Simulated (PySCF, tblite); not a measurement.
# C₃H₅F: bond homolysis, part 2 of 4

tblite 0.8.0 and PySCF 2.14.0. Atoms count from 0. The steps go on from the part before.

## (12) Geometry optimisation with GFN2-xTB

This step treats C3H4F radical, labelled `C=C[CH]F` (the label fixes atoms and charge, not where charge and spin sit).

Job settings and geometry (Å):

```
{"job": {"kind": "relax", "xc": "GFN2-xTB", "basis": "xTB"}, "charge": 0, "multiplicity": 2}
C      1.318900     0.332200     0.319300
C      0.314400    -0.060900    -0.505000
C     -1.080200    -0.228500    -0.058100
F     -1.281700     0.114900     1.235000
H      1.091800     0.585700     1.379000
H      2.320200     0.430300    -0.039700
H      0.530400    -0.316600    -1.540200
H     -1.422000    -1.253900    -0.215900
```

The log of the run:

```text
step      E/eV     max force
  0    -355.83309    2.806
  1    -355.97255    1.753
  2    -356.08430    1.242
  3    -356.14835    0.876
  4    -356.21049    0.747
  5    -356.25081    0.718
  6    -356.27588    0.556
  7    -356.29719    0.391
  8    -356.32483    0.629
  9    -356.35637    0.819
 10    -356.38740    0.742
 11    -356.41126    0.409
 12    -356.42436    0.326
 13    -356.43467    0.326
 14    -356.44096    0.501
 15    -356.44674    0.244
 16    -356.44914    0.151
 17    -356.45102    0.105
 18    -356.45246    0.113
 19    -356.45361    0.080
 20    -356.45404    0.067
 21    -356.45429    0.064
 22    -356.45473    0.088
 23    -356.45557    0.121
 24    -356.45672    0.112
 25    -356.45746    0.070
 26    -356.45767    0.026
 27    -356.45773    0.021
 28    -356.45776    0.021
 29    -356.45778    0.012
 30    -356.45779    0.008
```

Relaxation path:

```
step  energy from step 0 (eV)  largest force (eV/Å)
   0                   0.0000                2.8063
   1                  -0.1395                1.7526
   2                  -0.2512                1.2423
   3                  -0.3153                0.8763
   4                  -0.3774                0.7471
   5                  -0.4177                0.7181
   6                  -0.4428                0.5556
   7                  -0.4641                0.3908
   8                  -0.4917                0.6286
   9                  -0.5233                0.8194
  10                  -0.5543                0.7424
  11                  -0.5782                0.4089
  12                  -0.5913                0.3265
  13                  -0.6016                0.3257
  14                  -0.6079                0.5008
  15                  -0.6136                0.2437
  16                  -0.6160                0.1512
  17                  -0.6179                0.1047
  18                  -0.6194                0.1127
  19                  -0.6205                0.0797
  20                  -0.6209                0.0667
  21                  -0.6212                0.0638
  22                  -0.6216                0.0883
  23                  -0.6225                0.1206
  24                  -0.6236                0.1124
  25                  -0.6244                0.0701
  26                  -0.6246                0.0260
  27                  -0.6246                0.0210
  28                  -0.6247                0.0213
  29                  -0.6247                0.0117
  30                  -0.6247                0.0076
```

Close pairs (by a distance rule), those that changed most:

```
 bond  before (Å)  after (Å)  change (Å)
C1–C2       1.474      1.374      -0.100
C0–H4       1.113      1.075      -0.038
C2–H7       1.092      1.077      -0.015
C0–C1       1.358      1.369      +0.012
C2–F3       1.353      1.342      -0.011
C1–H6       1.088      1.081      -0.007
C0–H5       1.068      1.074      +0.005
```

The end geometry stands in the next job.

## (13) Vibrational analysis with GFN2-xTB

Job settings and geometry (Å):

```
{"job": {"kind": "ir", "xc": "GFN2-xTB", "basis": "xTB"}, "charge": 0, "multiplicity": 2}
C      1.345749     0.408524     0.319484
C      0.347668    -0.186968    -0.404654
C     -0.924498    -0.429931     0.055225
F     -1.297375    -0.086873     1.297521
H      1.176733     0.729255     1.331912
H      2.320005     0.569371    -0.101690
H      0.541364    -0.502285    -1.420505
H     -1.717962    -0.897860    -0.502765
```

The log of the run:

```text
mode    cm-1     km/mol
  1     237.7      2.39
  2     309.2      2.02
  3     519.8      5.86
  4     616.4      7.71
  5     624.2      9.17
  6     777.3     21.76
  7     941.5      9.70
  8    1002.5      2.65
  9    1020.5     75.11
 10    1180.9     21.39
 11    1260.9     11.33
 12    1337.2     21.99
 13    1448.2     53.42
 14    1486.4     22.58
 15    3074.5     16.23
 16    3111.8     17.26
 17    3125.2      5.30
 18    3166.0     22.79
ZPE 150.970  H(298)-E 165.284  G(298)-E 79.599 kJ/mol  S 287.39 J/(mol K)
```

Which atoms move in the most intense modes:

```
cm⁻¹  km/mol                               atoms
 777    21.8           H5 38 %, H4 30 %, C0 25 %
1020    75.1  F3 26 %, H6 22 %, C2 21 %, C1 14 %
1181    21.4                             H7 72 %
1337    22.0  H4 22 %, H5 20 %, C1 19 %, C2 16 %
1448    53.4  C2 31 %, H5 22 %, H4 13 %, C1 13 %
1486    22.6           C1 48 %, C0 21 %, C2 13 %
3112    17.3                             H7 90 %
3166    22.8                    H5 61 %, H4 29 %
```

## (14) Optimising the geometry at PBE0-D3(BJ)/def2-SVP

This step treats C3H4F radical, labelled `C=C[CH]F` (the label fixes atoms and charge, not where charge and spin sit).

The job, as its differences from that of step 13:

```diff
@@ -1,2 +1,2 @@
-{"job": {"kind": "ir", "xc": "GFN2-xTB", "basis": "xTB"}, "charge": 0, "multiplicity": 2}
+{"job": {"xc": "PBE0", "basis": "def2-SVP", "d3": "d3bj", "grid": 1, "kind": "geom"}, "charge": 0, "multiplicity": 2}
 C      1.345749     0.408524     0.319484
```

The log of the run:

```text
step   0  E = -216.09880831  max force = 0.015068
step   1  E = -216.09737071  max force = 0.007942
step   2  E = -216.09920477  max force = 0.004175
step   3  E = -216.09947831  max force = 0.008545
step   4  E = -216.09983997  max force = 0.001561
step   5  E = -216.09976290  max force = 0.001944
step   6  E = -216.09984419  max force = 0.000696
step   7  E = -216.09986062  max force = 0.000234
step   8  E = -216.09986064  max force = 0.000183
optimisation converged
```

It took 20 s on 1 thread of Arm Neoverse V1, shared host.

Step by step: (the energy doesn't fall at every step)

```
step  energy from step 0 (eV)  largest force component (eV/Å)
   0                   0.0000                          0.7748
   1                   0.0391                          0.4084
   2                  -0.0108                          0.2147
   3                  -0.0182                          0.4394
   4                  -0.0281                          0.0803
   5                  -0.0260                          0.1000
   6                  -0.0282                          0.0358
   7                  -0.0286                          0.0120
   8                  -0.0286                          0.0094
```

Close pairs (by a distance rule), those that changed most:

```
 bond  before (Å)  after (Å)  change (Å)
C0–H5       1.074      1.091      +0.017
C0–H4       1.075      1.092      +0.016
C2–H7       1.077      1.092      +0.015
C0–C1       1.369      1.384      +0.015
C2–F3       1.342      1.328      -0.014
C1–H6       1.081      1.095      +0.013
C1–C2       1.374      1.379      +0.005
```

The next job starts from the end point, and lists it.

```
                         at the end point                 value
  point group (found at 0.08 Å tolerance)                    Cs
rotational constants (GHz, main isotopes)  20.348, 5.995, 4.631
                        dipole moment (D)                  1.23
                                     ⟨S²⟩                 0.789
```

## (15) Harmonic vibrations (C3H4F radical, C=C[CH]F): PBE0-D3(BJ)/def2-SVP

Job settings and geometry (Å):

```
{"job": {"xc": "PBE0", "basis": "def2-SVP", "d3": "d3bj", "grid": 2, "kind": "hessian"}, "charge": 0, "multiplicity": 2}
C      1.350192     0.424716     0.320465
C      0.336739    -0.173522    -0.408273
C     -0.928264    -0.450724     0.066701
F     -1.270788    -0.144655     1.312796
H      1.193635     0.721957     1.359378
H      2.327700     0.610649    -0.126394
H      0.517124    -0.464697    -1.447915
H     -1.729672    -0.923982    -0.504657
```

The log of the run:

```text
coarse grid: 6824 points
cycle   1  E = -216.0202173448  dE =  3.611e-01  |g| = 3.258e-01  |ddm| = 2.031e+00
cycle   2  E = -215.9771110234  dE =  4.311e-02  |g| = 4.641e-01  |ddm| = 6.733e-01
cycle   3  E = -216.0669043565  dE = -8.979e-02  |g| = 4.577e-02  |ddm| = 4.182e-01
cycle   4  E = -216.0681893128  dE = -1.285e-03  |g| = 2.626e-02  |ddm| = 7.373e-02
cycle   5  E = -216.0687140079  dE = -5.247e-04  |g| = 8.876e-03  |ddm| = 3.589e-02
cycle   6  E = -216.0688252551  dE = -1.112e-04  |g| = 4.738e-03  |ddm| = 1.871e-02
cycle   7  E = -216.0688519656  dE = -2.671e-05  |g| = 1.644e-03  |ddm| = 1.036e-02
cycle   8  E = -216.0688541962  dE = -2.231e-06  |g| = 8.536e-04  |ddm| = 3.369e-03
final grid: 66720 points
cycle   9  E = -216.0998493792  dE = -1.586e-05  |g| = 3.292e-03  |ddm| = 1.032e-02
cycle  10  E = -216.0998484687  dE =  9.105e-07  |g| = 3.841e-03  |ddm| = 6.289e-03
cycle  11  E = -216.0998549120  dE = -6.443e-06  |g| = 5.984e-04  |ddm| = 3.520e-03
cycle  12  E = -216.0998550402  dE = -1.281e-07  |g| = 5.702e-05  |ddm| = 6.199e-04
cycle  13  E = -216.0998550417  dE = -1.581e-09  |g| = 2.311e-05  |ddm| = 6.940e-05
cycle  14  E = -216.0998550420  dE = -2.782e-10  |g| = 1.357e-05  |ddm| = 3.633e-05
cycle  15  E = -216.0998550421  dE = -1.227e-10  |g| = 3.493e-06  |ddm| = 1.623e-05
cycle  16  E = -216.0998550421  dE = -1.069e-11  |g| = 2.428e-06  |ddm| = 8.756e-06
converged SCF energy = -216.0998550421

mode    cm-1
  1     246.3
  2     366.0
  3     530.7
  4     659.9
  5     664.2
  6     772.3
  7     953.8
  8    1021.8
  9    1039.9
 10    1212.0
 11    1269.1
 12    1395.8
 13    1510.7
 14    1530.0
 15    3184.5
 16    3199.3
 17    3245.4
 18    3298.9
ZPE 156.116  H(298)-E 170.068  G(298)-E 85.010 kJ/mol  S 285.29 J/(mol K)
```

Run time: 79 s. Hardware: 1 thread of Arm Neoverse V1, shared host; peak memory 1.3 GiB.

Zero-point energy 156.12 kJ/mol (xTB gave 150.97).

## (16) Single point (C3H4F radical, C=C[CH]F): M06-2X/def2-TZVP

Geometry: PBE0-D3(BJ)/def2-SVP.

The job, as its differences from that of step 15:

```diff
@@ -1,2 +1,2 @@
-{"job": {"xc": "PBE0", "basis": "def2-SVP", "d3": "d3bj", "grid": 2, "kind": "hessian"}, "charge": 0, "multiplicity": 2}
+{"job": {"kind": "sp", "xc": "M06-2X", "basis": "def2-TZVP", "grid": 3}, "charge": 0, "multiplicity": 2}
 C      1.350192     0.424716     0.320465
```

The log of the run:

```text
coarse grid: 30728 points
cycle   1  E = -216.4415189118  dE =  5.068e-01  |g| = 3.204e-01  |ddm| = 1.464e+00
cycle   2  E = -216.4360882914  dE =  5.431e-03  |g| = 3.749e-01  |ddm| = 4.066e-01
cycle   3  E = -216.4866067649  dE = -5.052e-02  |g| = 3.062e-02  |ddm| = 2.147e-01
cycle   4  E = -216.4874333370  dE = -8.266e-04  |g| = 1.710e-02  |ddm| = 3.912e-02
cycle   5  E = -216.4876877775  dE = -2.544e-04  |g| = 7.643e-03  |ddm| = 1.892e-02
cycle   6  E = -216.4877793606  dE = -9.158e-05  |g| = 2.914e-03  |ddm| = 1.312e-02
cycle   7  E = -216.4877977876  dE = -1.843e-05  |g| = 9.247e-04  |ddm| = 8.317e-03
cycle   8  E = -216.4877985111  dE = -7.235e-07  |g| = 2.952e-04  |ddm| = 1.676e-03
final grid: 95848 points
cycle   9  E = -216.4884073163  dE = -5.448e-06  |g| = 1.182e-03  |ddm| = 7.204e-03
cycle  10  E = -216.4884074248  dE = -1.085e-07  |g| = 1.216e-03  |ddm| = 1.445e-03
cycle  11  E = -216.4884078541  dE = -4.293e-07  |g| = 1.409e-04  |ddm| = 7.722e-04
cycle  12  E = -216.4884078889  dE = -3.479e-08  |g| = 8.487e-05  |ddm| = 2.831e-04
cycle  13  E = -216.4884078993  dE = -1.038e-08  |g| = 4.236e-05  |ddm| = 1.142e-04
cycle  14  E = -216.4884079095  dE = -1.022e-08  |g| = 2.030e-05  |ddm| = 1.882e-04
cycle  15  E = -216.4884079115  dE = -1.962e-09  |g| = 1.058e-05  |ddm| = 9.605e-05
converged SCF energy = -216.4884079115
```

Run time: 17 s. Hardware: 1 thread of Arm Neoverse V1, shared host; peak memory 0.69 GiB.

## (17) Harmonic vibrations (C2H3 radical): PBE0-D3(BJ)/def2-SVP

Job settings and geometry (Å):

```
{"job": {"xc": "PBE0", "basis": "def2-SVP", "d3": "d3bj", "grid": 2, "kind": "hessian"}, "charge": 0, "multiplicity": 2}
C      1.332617     0.345238     0.323017
C      0.423992    -0.065992    -0.527883
H      1.088933     0.579610     1.367087
H      2.386816     0.475397     0.029012
H      0.367848    -0.360910    -1.576167
```

The log of the run:

```text
coarse grid: 4032 points
cycle   1  E = -77.7144844436  dE =  1.811e-02  |g| = 1.572e-01  |ddm| = 1.549e+00
cycle   2  E = -77.7196716550  dE = -5.187e-03  |g| = 1.476e-01  |ddm| = 2.868e-01
cycle   3  E = -77.7311097330  dE = -1.144e-02  |g| = 3.578e-02  |ddm| = 1.482e-01
cycle   4  E = -77.7317366575  dE = -6.269e-04  |g| = 2.126e-02  |ddm| = 5.261e-02
cycle   5  E = -77.7321052497  dE = -3.686e-04  |g| = 4.008e-03  |ddm| = 2.361e-02
cycle   6  E = -77.7321714489  dE = -6.620e-05  |g| = 2.370e-03  |ddm| = 1.299e-02
cycle   7  E = -77.7322074810  dE = -3.603e-05  |g| = 8.192e-04  |ddm| = 1.419e-02
cycle   8  E = -77.7322116078  dE = -4.127e-06  |g| = 1.768e-04  |ddm| = 5.864e-03
final grid: 38536 points
cycle   9  E = -77.7448829747  dE = -6.443e-06  |g| = 2.419e-03  |ddm| = 6.951e-03
cycle  10  E = -77.7448833355  dE = -3.608e-07  |g| = 2.361e-03  |ddm| = 4.500e-03
cycle  11  E = -77.7448863788  dE = -3.043e-06  |g| = 3.531e-04  |ddm| = 2.213e-03
cycle  12  E = -77.7448864492  dE = -7.042e-08  |g| = 6.170e-05  |ddm| = 3.593e-04
cycle  13  E = -77.7448864525  dE = -3.259e-09  |g| = 1.530e-05  |ddm| = 8.197e-05
cycle  14  E = -77.7448864530  dE = -4.935e-10  |g| = 5.541e-06  |ddm| = 4.587e-05
cycle  15  E = -77.7448864531  dE = -1.191e-10  |g| = 2.954e-06  |ddm| = 1.903e-05
cycle  16  E = -77.7448864532  dE = -4.624e-11  |g| = 1.424e-06  |ddm| = 1.336e-05
converged SCF energy = -77.7448864532

mode    cm-1
  1     702.3
  2     839.4
  3     916.0
  4    1031.5
  5    1360.5
  6    1681.6
  7    3084.0
  8    3189.6
  9    3275.2
ZPE 96.180  H(298)-E 106.815  G(298)-E 37.075 kJ/mol  S 233.91 J/(mol K)
```

It took 11 s on 1 thread of Arm Neoverse V1, shared host; peak memory 0.61 GiB.

Zero-point energy 96.18 kJ/mol (xTB gave 92.38).

## (18) Optimising the geometry with GFN2-xTB

This step treats C3H5 radical, labelled `[CH2]C=C` (the label fixes atoms and charge, not where charge and spin sit).

Job settings and geometry (Å):

```
{"job": {"kind": "relax", "xc": "GFN2-xTB", "basis": "xTB"}, "charge": 0, "multiplicity": 2}
C      1.318900     0.332200     0.319300
C      0.314400    -0.060900    -0.505000
C     -1.080200    -0.228500    -0.058100
H      1.092600     0.604200     1.347000
H      2.328000     0.428200    -0.019600
H      0.518900    -0.324100    -1.538000
H     -1.748500     0.433300    -0.688200
H     -1.422000    -1.253900    -0.215900
```

The log of the run:

```text
step      E/eV     max force
  0    -240.15403    2.792
  1    -240.29200    1.971
  2    -240.37324    0.908
  3    -240.41139    0.572
  4    -240.43961    0.571
  5    -240.45379    0.615
  6    -240.46709    0.454
  7    -240.47547    0.270
  8    -240.48309    0.227
  9    -240.48918    0.234
 10    -240.49370    0.210
 11    -240.49600    0.189
 12    -240.49756    0.172
 13    -240.49970    0.168
 14    -240.50227    0.185
 15    -240.50448    0.138
 16    -240.50612    0.144
 17    -240.50776    0.165
 18    -240.50939    0.142
 19    -240.51052    0.075
 20    -240.51099    0.043
 21    -240.51115    0.031
 22    -240.51125    0.024
 23    -240.51131    0.018
 24    -240.51134    0.021
 25    -240.51137    0.023
 26    -240.51146    0.033
 27    -240.51174    0.079
 28    -240.51454    0.479
 29    -240.47215    1.516
 30    -240.51819    0.593
 31    -240.52263    0.623
 32    -240.49861    0.670
 33    -240.53317    0.801
 34    -240.42738    1.982
 35    -240.52742    0.839
 36    -240.52169    0.811
 37    -240.48864    0.820
 38    -240.48405    1.030
 39    -240.50564    0.296
 40    -240.50911    0.243
 41    -240.50968    0.139
 42    -240.51038    0.119
 43    -240.50778    0.291
 44    -240.44990    1.485
 45    -240.50764    0.370
 46    -240.50897    0.216
 47    -240.51706    0.621
 48    -240.48647    2.596
 49    -240.51235    0.793
 50    -240.50678    0.712
 51    -240.56018    1.178
 52    -240.51178    0.372
 53    -240.50049    0.566
 54    -240.51995    0.645
 55    -240.57420    1.601
 56    -240.51919    0.634
 57    -240.50699    0.397
 58    -240.54115    1.153
 59    -240.50771    0.387
 60    -240.37992    2.024
 61    -240.50927    0.286
 62    -240.51378    0.231
 63    -240.51856    0.588
 64    -240.52907    1.335
 65    -240.51088    0.322
 66    -240.52295    1.336
 67    -240.51415    1.359
 68    -240.67147    2.093
 69    -239.97603    5.005
 70    -240.58066    2.690
 71    -240.48721    2.547
 72    -240.44908    1.458
 73    -240.49820    2.361
 74    -240.58254    2.853
 75    -240.43750    2.964
 76    -240.47595    1.317
 77    -240.45314    0.977
 78    -240.46379    1.918
 79    -240.49906    0.539
 80    -240.46699    1.861
 81    -240.47002    1.806
 82    -240.39218    2.285
 83    -240.27140    4.360
 84    -240.42092    2.134
 85    -240.56062    1.124
 86    -240.55295    1.736
 87    -240.56177    1.137
 88    -240.55709    1.190
 89    -240.58888    1.164
 90    -240.73900    1.667
 91    -240.59104    1.226
 92    -240.49812    0.990
 93    -240.59864    1.258
 94    -240.75283    1.341
 95    -240.59625    1.257
 96    -240.49470    1.023
 97    -240.59558    1.284
 98    -240.75014    1.486
 99    -240.59411    1.285
100    -240.49162    1.040
101    -240.59357    1.292
102    -240.74857    1.535
103    -240.59294    1.290
104    -240.49034    1.041
105    -240.59265    1.290
106    -240.74765    1.549
107    -240.59240    1.288
108    -240.48996    1.041
109    -240.59224    1.288
110    -240.74703    1.557
111    -240.59222    1.285
112    -240.49010    1.040
113    -240.59222    1.285
114    -240.74696    1.559
115    -240.59242    1.283
116    -240.49074    1.035
117    -240.27561    2.721
118    -240.49966    0.884
119    -240.56145    1.069
120    -240.69557    2.180
121    -240.56416    1.322
122    -240.43981    1.522
123    -240.56718    1.205
124    -240.67970    1.615
125    -240.55669    1.072
126    -240.41694    1.810
127    -240.55829    1.077
128    -240.63336    1.621
129    -240.52686    0.949
130    -240.32729    2.393
131    -240.52900    0.903
132    -240.58086    1.286
133    -240.71174    1.631
134    -240.43815    3.645
135    -240.67478    2.338
136    -240.38472    5.363
137    -240.59210    0.970
138    -240.54493    0.651
139    -240.64684    1.135
140    -240.54532    0.616
141    -240.37915    2.135
142    -240.54796    0.659
143    -240.60028    1.261
144    -240.36432    1.883
145    -240.45901    4.056
146    -240.75229    1.155
147    -240.80389    2.834
148    -240.91951    1.962
149    -241.00455    2.315
150    -241.04544    1.602
151    -241.06579    1.500
152    -241.10043    1.349
153    -241.13458    1.187
154    -241.17645    0.938
155    -241.23253    0.746
156    -241.28523    0.613
157    -241.31406    0.562
158    -241.32338    0.615
159    -241.33248    0.640
160    -241.34105    0.451
161    -241.34718    0.272
162    -241.34802    0.239
163    -241.34864    0.218
164    -241.34920    0.238
165    -241.35009    0.239
166    -241.35078    0.216
167    -241.35142    0.173
168    -241.35204    0.137
169    -241.35279    0.111
170    -241.35363    0.081
171    -241.35437    0.056
172    -241.35494    0.066
173    -241.35535    0.072
174    -241.35558    0.058
175    -241.35569    0.034
176    -241.35574    0.022
177    -241.35577    0.021
178    -241.35578    0.019
179    -241.35579    0.020
180    -241.35580    0.017
181    -241.35581    0.014
182    -241.35582    0.017
183    -241.35583    0.013
184    -241.35583    0.008
```

Along the way: (not every step is listed) (the energy doesn't fall at every step)

```
step  energy from step 0 (eV)  largest force (eV/Å)
   0                   0.0000                2.7925
   1                  -0.1380                1.9710
   2                  -0.2192                0.9081
   3                  -0.2574                0.5723
   4                  -0.2856                0.5710
   5                  -0.2998                0.6148
   6                  -0.3131                0.4537
   7                  -0.3214                0.2695
   8                  -0.3291                0.2269
  25                  -0.3573                0.0228
  42                  -0.3563                0.1187
  59                  -0.3537                0.3873
  76                  -0.3219                1.3175
  93                  -0.4446                1.2575
 110                  -0.5930                1.5572
 127                  -0.4043                1.0769
 144                  -0.2103                1.8830
 161                  -1.1932                0.2721
 178                  -1.2018                0.0187
 179                  -1.2018                0.0197
 180                  -1.2018                0.0175
 181                  -1.2018                0.0144
 182                  -1.2018                0.0166
 183                  -1.2018                0.0131
 184                  -1.2018                0.0083
```

Close pairs (by a distance rule), those that changed most:

```
 bond  before (Å)  after (Å)  change (Å)
C1–C2       1.474      1.372      -0.102
C2–H6       1.132      1.076      -0.056
C2–H7       1.092      1.074      -0.018
C0–C1       1.358      1.372      +0.015
C0–H3       1.087      1.076      -0.011
C0–H4       1.069      1.074      +0.006
C1–H5       1.085      1.084      -0.002
```

The next job starts from the end point, and lists it.

(Part 2 of 4 ends here.)
